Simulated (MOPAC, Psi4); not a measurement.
Approach curve of the dimer CH4 ··· ClF (SMILES C and FCl). Monomers: optimised at B3LYP-D3(BJ) (def2-TZVP), held rigid. Orientation: lowest of the rigid-body minima from ten starts at GFN2-xTB. R is the distance of the centres of mass, along which the second monomer moves.

Geometry at R = 3.73 Å (first 5 atoms: monomer A):
```
7

C      0.0000     0.0000     0.0000
H     -0.6161    -0.8703    -0.2220
H     -0.4659     0.8910    -0.4187
H      0.0939     0.1125     1.0792
H      0.9880    -0.1332    -0.4385
F      2.6925     3.6844     1.4815
Cl     1.7749     2.3913     1.0590
```

Computed with: PM7, restricted, heats of formation (MOPAC); HF/aug-cc-pVTZ, counterpoise-corrected (Psi4); AM1, restricted, heats of formation (MOPAC); BLYP/def2-TZVP, counterpoise-corrected (Psi4); SCS-MP2/aug-cc-pVTZ = DF-SCS-MP2/aug-cc-pVTZ, frozen core, counterpoise-corrected in Psi4.

Interaction energies in kcal/mol (negative: bound); R is the distance of the centres of mass, d the H4···Cl7 distance.

```csv
R / Å,d / Å,PM7,HF/aug-cc-pVTZ,AM1,BLYP/def2-TZVP,SCS-MP2/aug-cc-pVTZ
3.16,2.30,2.74,8.55,2.87,5.35,4.34
3.30,2.43,0.57,4.98,1.14,2.88,1.70
3.56,2.67,-1.23,1.66,-0.05,0.80,-0.40
3.73,2.83,-1.55,0.72,-0.14,0.31,-0.81
3.95,3.04,-1.50,0.16,-0.05,0.08,-0.89
4.15,3.23,-1.28,-0.04,0.00,0.03,-0.78
4.44,3.51,-0.95,-0.12,0.01,0.04,-0.58
4.72,3.78,-0.71,-0.11,-0.01,0.05,-0.41
5.22,4.27,-0.43,-0.07,-0.02,0.04,-0.22
5.92,4.95,-0.19,-0.04,-0.01,0.00,-0.10
6.93,5.95,-0.08,-0.01,-0.01,-0.01,-0.03
8.27,7.27,-0.02,-0.01,0.00,0.00,-0.01
```

Lowest grid point: PM7 -1.55 kcal/mol at R = 3.73 Å; HF/aug-cc-pVTZ -0.12 kcal/mol at R = 4.44 Å; AM1 -0.14 kcal/mol at R = 3.73 Å; BLYP/def2-TZVP -0.01 kcal/mol at R = 6.93 Å; SCS-MP2/aug-cc-pVTZ -0.89 kcal/mol at R = 3.95 Å.
